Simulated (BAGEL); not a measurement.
# doublet [C4H4]+: levels of theory compared

We compute a comparison of 4 runs (UHF/STO-3G, ROHF/6-31G*, ROHF/cc-pVDZ, UHF/cc-pVDZ) of doublet [C4H4]+. 

Program for the calculation: BAGEL 1.2.2.

1 further run of the same task is left out (set aside as unsound or not needed).

## 1. The molecule

[C4H4]+ has 8 atoms, charge +1, and is taken as a doublet. SMILES of the parent species: `C#CC=C`. The shape is that of a PBE0-D4/def2-TZVP optimisation. That shape belongs to the parent species and isn't relaxed for this state.

Bond lengths: C1–C2 1.203 Å, C2–C3 1.418 Å, C3–C4 1.332 Å, C1–H5 1.064 Å, C3–H6 1.087 Å, C4–H7 1.083 Å, C4–H8 1.083 Å. Angles: C1–C2–C3 178.4°, C2–C3–C4 124.2°, C2–C1–H5 179.5°, C2–C3–H6 116.0°, C4–C3–H6 119.8°, C3–C4–H7 120.7°, C3–C4–H8 121.4°, H7–C4–H8 117.8°.

## 2. The energy at UHF/STO-3G (density fitting with cc-pvqz-jkfit) (run 1)

Input file calc.json:

```json
{ "bagel": [

{
  "title": "molecule",
  "basis": "sto-3g",
  "df_basis": "cc-pvqz-jkfit",
  "angstrom": true,
  "geometry": [
    { "atom": "C", "xyz": [      -1.091410,       1.580200,      -0.894340 ] },
    { "atom": "C", "xyz": [      -0.344360,       0.836000,      -0.315100 ] },
    { "atom": "C", "xyz": [       0.557310,      -0.009980,       0.378930 ] },
    { "atom": "C", "xyz": [       0.447630,      -1.336260,       0.433930 ] },
    { "atom": "H", "xyz": [      -1.757270,       2.231190,      -1.409380 ] },
    { "atom": "H", "xyz": [       1.379720,       0.485740,       0.888310 ] },
    { "atom": "H", "xyz": [       1.169620,      -1.929270,       0.981270 ] },
    { "atom": "H", "xyz": [      -0.361240,      -1.857610,      -0.063610 ] }
  ]
},

{ "title": "uhf", "charge": 1, "nopen": 1 },

{ "title": "print", "file": "orbitals.molden", "orbitals": true }

]}
```

Started as:

```sh
$ BAGEL_NUM_THREADS=1 BAGEL calc.json > calc.out
```

The program printed:

```text
* using 1 threads per process

  ===============================================================
  ===============================================================

  *** Geometry ***

  { "atom" : "C", "xyz" : [     -2.062466,      2.986145,     -1.690058 ] },
  { "atom" : "C", "xyz" : [     -0.650746,      1.579811,     -0.595453 ] },
  { "atom" : "C", "xyz" : [      1.053163,     -0.018859,      0.716074 ] },
  { "atom" : "C", "xyz" : [      0.845898,     -2.525165,      0.820009 ] },
  { "atom" : "H", "xyz" : [     -3.320759,      4.216338,     -2.663342 ] },
  { "atom" : "H", "xyz" : [      2.607293,      0.917916,      1.678663 ] },
  { "atom" : "H", "xyz" : [      2.210261,     -3.645792,      1.854332 ] },
  { "atom" : "H", "xyz" : [     -0.682645,     -3.510374,     -0.120205 ] },

  Number of auxiliary basis functions:      628

  Since a DF basis is specified, we compute 2- and 3-index integrals:
    o Being stored without compression. Storage requirement is 0.003 GB

  Number of basis functions:       24
  Number of electrons      :       28

    * METHOD: MOLECULE                             0.31

  *** Open-shell HF ***

  === Nuclear Repulsion ===
    90.4501757952

      * DIIS with orbital gradients will be used.

  === UHF iteration (sto-3g) ===
      0       -151.48694133          0.02896530           0.03
      1       -151.54141790          0.01027025           0.03
      2       -151.54827945          0.00610035           0.03
      3       -151.55061802          0.00126613           0.03
      4       -151.55177815          0.00081175           0.03
      5       -151.55238051          0.00063941           0.03
      6       -151.55316547          0.00044780           0.03
      7       -151.55359640          0.00026003           0.03
      8       -151.55392550          0.00011185           0.03
      9       -151.55400578          0.00009002           0.03
     10       -151.55411641          0.00008012           0.03
     11       -151.55417101          0.00007968           0.03
     12       -151.55417868          0.00007925           0.03
     13       -151.55427244          0.00007073           0.03
     14       -151.55439664          0.00005058           0.03
     15       -151.55442411          0.00002533           0.03
     16       -151.55443365          0.00000684           0.03
     17       -151.55443395          0.00000454           0.03
     18       -151.55443403          0.00000222           0.03
     19       -151.55443403          0.00000099           0.03
     20       -151.55443403          0.00000071           0.03
     21       -151.55443403          0.00000060           0.03
     22       -151.55443403          0.00000050           0.03
     23       -151.55443403          0.00000041           0.03
     24       -151.55443404          0.00000032           0.03
     25       -151.55443404          0.00000022           0.03
     26       -151.55443404          0.00000011           0.03
     27       -151.55443404          0.00000006           0.03
     28       -151.55443404          0.00000004           0.03
     29       -151.55443404          0.00000002           0.03
     30       -151.55443404          0.00000001           0.03
     31       -151.55443404          0.00000001           0.03
    * SCF iteration converged.

    * S^2 (UHF) is 0.9451

    * Permanent dipole moment:
           (    0.039886,     0.116062,     0.015728) a.u.

    * METHOD: UHF                                  0.92

    * METHOD: PRINT                                0.00

  ===============================================================
```

Run time: 1.4 s. Hardware: 1 thread of Arm Neoverse V1, shared host; peak memory 0.084 GiB.

## 3. A single-point energy at ROHF/6-31G(d) (density fitting with cc-pvqz-jkfit, spherical functions) (run 2)

Input file input.json:

```json
{ "bagel" : [

{
  "title" : "molecule",
  "basis" : "6-31gs.json",
  "df_basis" : "cc-pvqz-jkfit",
  "angstrom" : true,
  "geometry" : [
    { "atom" : "C", "xyz" : [   -1.091410,    1.580200,   -0.894340 ] },
    { "atom" : "C", "xyz" : [   -0.344360,    0.836000,   -0.315100 ] },
    { "atom" : "C", "xyz" : [    0.557310,   -0.009980,    0.378930 ] },
    { "atom" : "C", "xyz" : [    0.447630,   -1.336260,    0.433930 ] },
    { "atom" : "H", "xyz" : [   -1.757270,    2.231190,   -1.409380 ] },
    { "atom" : "H", "xyz" : [    1.379720,    0.485740,    0.888310 ] },
    { "atom" : "H", "xyz" : [    1.169620,   -1.929270,    0.981270 ] },
    { "atom" : "H", "xyz" : [   -0.361240,   -1.857610,   -0.063610 ] }
  ]
},
{
  "title" : "rohf",
  "charge" : 1,
  "nopen" : 1
},
{
  "title" : "print",
  "file" : "orbitals.molden",
  "orbitals" : true
}

]}
```

The basis set 6-31G* is read from a file made from the Basis Set Exchange's data (not shown).

Started as:

```sh
$ BAGEL_NUM_THREADS=1 BAGEL input.json > input.out
```

The program printed:

```text
* using 1 threads per process

  ===============================================================
  ===============================================================

  *** Geometry ***

  { "atom" : "C", "xyz" : [     -2.062466,      2.986145,     -1.690058 ] },
  { "atom" : "C", "xyz" : [     -0.650746,      1.579811,     -0.595453 ] },
  { "atom" : "C", "xyz" : [      1.053163,     -0.018859,      0.716074 ] },
  { "atom" : "C", "xyz" : [      0.845898,     -2.525165,      0.820009 ] },
  { "atom" : "H", "xyz" : [     -3.320759,      4.216338,     -2.663342 ] },
  { "atom" : "H", "xyz" : [      2.607293,      0.917916,      1.678663 ] },
  { "atom" : "H", "xyz" : [      2.210261,     -3.645792,      1.854332 ] },
  { "atom" : "H", "xyz" : [     -0.682645,     -3.510374,     -0.120205 ] },

  Number of auxiliary basis functions:      628

  Since a DF basis is specified, we compute 2- and 3-index integrals:
    o Being stored without compression. Storage requirement is 0.021 GB

  Number of basis functions:       64
  Number of electrons      :       28

    * METHOD: MOLECULE                             0.36

  *** Open-shell HF ***

  === Nuclear Repulsion ===
    90.4501757952

      * DIIS with orbital gradients will be used.

  === ROHF iteration (6-31gs.json) ===
      0       -153.32889041          0.02771670           0.08
      1       -153.39239375          0.00782660           0.08
      2       -153.39693687          0.00311765           0.08
      3       -153.39765331          0.00161915           0.08
      4       -153.39784824          0.00026826           0.08
      5       -153.39786147          0.00015213           0.08
      6       -153.39786766          0.00004046           0.08
      7       -153.39786580          0.00002426           0.08
      8       -153.39786577          0.00002245           0.08
      9       -153.39786574          0.00002192           0.08
     10       -153.39786586          0.00002244           0.08
     11       -153.39786535          0.00002210           0.08
     12       -153.39786440          0.00002093           0.08
     13       -153.39786423          0.00001929           0.08
     14       -153.39786032          0.00001685           0.08
     15       -153.39785894          0.00000960           0.08
     16       -153.39786128          0.00000397           0.08
     17       -153.39786210          0.00000197           0.08
     18       -153.39786208          0.00000032           0.08
     19       -153.39786214          0.00000016           0.08
     20       -153.39786215          0.00000006           0.08
     21       -153.39786214          0.00000004           0.08
     22       -153.39786214          0.00000002           0.08
     23       -153.39786214          0.00000001           0.08
     24       -153.39786213          0.00000001           0.08
     25       -153.39786213          0.00000001           0.08
    * SCF iteration converged.

    * S^2 (ROHF) is 0.7500

    * Permanent dipole moment:
           (    0.102600,     0.222859,     0.047828) a.u.

    * METHOD: ROHF                                 2.26

    * METHOD: PRINT                                0.01

  ===============================================================
```

Wall time 2.8 s (1 thread of Arm Neoverse V1, shared host); peak memory 0.098 GiB.

Run 3 isn't shown in full; the table further down has it.

## 4. The energy at UHF/cc-pVDZ (density fitting with cc-pvqz-jkfit) (run 4)

Input file input.json:

```json
{ "bagel": [

{
  "title": "molecule",
  "basis": "cc-pvdz.json",
  "df_basis": "cc-pvqz-jkfit",
  "angstrom": true,
  "geometry": [
    { "atom": "C", "xyz": [   -1.091410,    1.580200,   -0.894340 ] },
    { "atom": "C", "xyz": [   -0.344360,    0.836000,   -0.315100 ] },
    { "atom": "C", "xyz": [    0.557310,   -0.009980,    0.378930 ] },
    { "atom": "C", "xyz": [    0.447630,   -1.336260,    0.433930 ] },
    { "atom": "H", "xyz": [   -1.757270,    2.231190,   -1.409380 ] },
    { "atom": "H", "xyz": [    1.379720,    0.485740,    0.888310 ] },
    { "atom": "H", "xyz": [    1.169620,   -1.929270,    0.981270 ] },
    { "atom": "H", "xyz": [   -0.361240,   -1.857610,   -0.063610 ] }
  ]
},
{ "title": "uhf", "charge": 1, "nopen": 1 },
{ "title": "print", "file": "orbitals.molden", "orbitals": true }

]}
```

The basis set cc-pVDZ is read from a file made from the Basis Set Exchange's data (not shown).

Started as:

```sh
$ BAGEL_NUM_THREADS=1 BAGEL input.json > input.out
```

The program printed:

```text
* using 1 threads per process

  ===============================================================
  ===============================================================

  *** Geometry ***

  { "atom" : "C", "xyz" : [     -2.062466,      2.986145,     -1.690058 ] },
  { "atom" : "C", "xyz" : [     -0.650746,      1.579811,     -0.595453 ] },
  { "atom" : "C", "xyz" : [      1.053163,     -0.018859,      0.716074 ] },
  { "atom" : "C", "xyz" : [      0.845898,     -2.525165,      0.820009 ] },
  { "atom" : "H", "xyz" : [     -3.320759,      4.216338,     -2.663342 ] },
  { "atom" : "H", "xyz" : [      2.607293,      0.917916,      1.678663 ] },
  { "atom" : "H", "xyz" : [      2.210261,     -3.645792,      1.854332 ] },
  { "atom" : "H", "xyz" : [     -0.682645,     -3.510374,     -0.120205 ] },

  Number of auxiliary basis functions:      628

  Since a DF basis is specified, we compute 2- and 3-index integrals:
    o Being stored without compression. Storage requirement is 0.029 GB

  Number of basis functions:       76
  Number of electrons      :       28

    * METHOD: MOLECULE                             0.38

  *** Open-shell HF ***

  === Nuclear Repulsion ===
    90.4501757952

      * DIIS with orbital gradients will be used.

  === UHF iteration (cc-pvdz.json) ===
      0       -153.32972221          0.02225720           0.10
      1       -153.41015024          0.00669213           0.10
      2       -153.41819970          0.00262948           0.10
      3       -153.41994051          0.00122822           0.10
      4       -153.42079844          0.00034154           0.10
      5       -153.42112108          0.00026293           0.10
      6       -153.42139629          0.00021799           0.10
      7       -153.42164439          0.00014572           0.10
      8       -153.42182791          0.00004374           0.10
      9       -153.42184033          0.00003610           0.10
     10       -153.42187282          0.00003178           0.10
     11       -153.42191124          0.00002736           0.10
     12       -153.42194476          0.00001837           0.10
     13       -153.42190463          0.00001023           0.10
     14       -153.42191060          0.00000406           0.10
     15       -153.42192097          0.00000511           0.10
     16       -153.42192420          0.00000494           0.10
     17       -153.42192473          0.00000537           0.10
     18       -153.42192095          0.00000561           0.10
     19       -153.42193155          0.00000408           0.10
     20       -153.42194315          0.00000154           0.10
     21       -153.42194598          0.00000077           0.10
     22       -153.42194687          0.00000043           0.10
     23       -153.42194687          0.00000020           0.10
     24       -153.42194687          0.00000016           0.10
     25       -153.42194688          0.00000011           0.10
     26       -153.42194688          0.00000006           0.10
     27       -153.42194688          0.00000004           0.10
     28       -153.42194688          0.00000003           0.10
     29       -153.42194688          0.00000003           0.10
     30       -153.42194688          0.00000002           0.10
     31       -153.42194688          0.00000002           0.10
     32       -153.42194688          0.00000002           0.10
     33       -153.42194688          0.00000001           0.10
     34       -153.42194688          0.00000001           0.10
    * SCF iteration converged.

    * S^2 (UHF) is 0.8901

    * Permanent dipole moment:
           (    0.061533,     0.166343,     0.025493) a.u.

    * METHOD: UHF                                  3.68

    * METHOD: PRINT                                0.01

  ===============================================================
```

It took 4.2 s on 1 thread of Arm Neoverse V1, shared host; peak memory 0.11 GiB.

## 5. All runs side by side

```
run                                                                  level  energy (Eh)   ⟨S²⟩  wall time
  1                        UHF/STO-3G (density fitting with cc-pvqz-jkfit)  -151.554434  0.945      1.4 s
  2  ROHF/6-31G* (density fitting with cc-pvqz-jkfit, spherical functions)  -153.397862  0.750      2.8 s
  3                      ROHF/cc-pVDZ (density fitting with cc-pvqz-jkfit)  -153.408500  0.750      4.8 s
  4                       UHF/cc-pVDZ (density fitting with cc-pvqz-jkfit)  -153.421947  0.890      4.2 s
```

## 6. What came out

```
           quantity          value
run 4: total energy  -153.42195 Eh
        run 4: ⟨S²⟩          0.890
```

What this shows: In run 1 the basis is minimal, so the values are rough. Spin contamination of the reference: run 1 ⟨S²⟩ = 0.95, run 4 ⟨S²⟩ = 0.89. All runs together took 13 s, the longest 4.8 s.
